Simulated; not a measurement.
hcp Os, treated with HSE06 (PAW).

An unreconstructed slab of the (11-20) face, at its r²SCAN geometry and not relaxed further under HSE06, has 16 atoms, two equal faces of 20.478 Å² each and an energy of -182161.6024 eV. A bulk cell of 4 atoms with the same orientation and in-plane k mesh has -45543.4849 eV. Energies are extrapolated to zero smearing.

Settings: plane-wave cutoff 500 eV, 6×6×1 k mesh (along the axes of the cell as run), Fermi–Dirac smearing 0.1 eV, scalar-relativistic PAW data made under PBE.

Worked out: γ = (E_slab − N E_bulk per atom)/2A = [-182161.6024 − 16 × (-45543.4849/4)]/(2 × 20.478) = 0.3012 eV/Å². With 16.022 J/m² per eV/Å² this is 4.83 J/m², or 6.17 eV per surface cell and face.

Note: exact exchange on metals is sensitive to the k mesh and can open a false gap; the run warned that the count of filled bands differs between k points; the run warned that its SCF threshold was loose for the stress; the run warned that its exchange threshold was loose for the stress.
